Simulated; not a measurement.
The input, for the program:

```yaml
crystal:
  periodic: [false, false, false]
  atoms:
    - {symbol: Al, position_ang: [0.000000, 0.109882, 0.606418]}
    - {symbol: C, position_ang: [0.000000, -0.290874, -1.200151]}
    - {symbol: H, position_ang: [0.000000, 0.524660, -1.932082]}
basis:
  gaussian: {orbitals: 6-31G, fitting: {mean_field: def2-universal-jkfit}}
correlation: {active_space: {window: {electrons: 2, orbitals: 2}, states: [{multiplicity: 1, irrep: Sigma, weights: [1]}]}}
scf: {lower_state_search: off}
```

```sh
$ dft run in.yaml --threads 1 --pin off --events-out ev --progress --plain --max-ram 2393MiB
```

Problem. How does this run end?

Solution. Stopped by an error. The input was made wrong on purpose (irrep not in the group), so the run isn't a sound calculation of what was asked.
```
these checks for a lower state are left out or cut short: stability, starts, cluster_reference, orbital_swaps, neighbouring_geometries, increment
the irreps are read with x along [0.000, 1.000, 0.000], y along [0.000, 0.000, 1.000] and z along [1.000, 0.000, 0.000] of the geometry given
221 factors; integrals over basis functions are off by at most 4.6e-2 eV
mean field evaluation 1: about -7618.9080 eV, gradient 2.7e1 eV
mean field evaluation 2: about -7618.7957 eV, gradient 3.1e1 eV
mean field evaluation 4: about -7622.5525 eV, gradient 1.8e0 eV
mean field evaluation 8: about -7622.6824 eV, gradient 7.9e-7 eV
mean field -7622.68241576 eV, -280.1284119393 hartree, gradient 7.9e-7 eV, S^2 0.000000; 0 other end points of the search recorded, 0 dependent functions left out
reference -7622.68241576 eV, -280.1284119393 hartree; 10, 10 occupied and 14, 14 virtual orbitals, 221 factors
Error: the irrep Sigma is not accepted for these orbitals, which take A', A'', or 1 to 2
```

Timing: the run behind this (3 atoms in its input) lasted 0.09 s of wall time on one thread of Arm Neoverse V1. The host was shared, and the program was a development build.
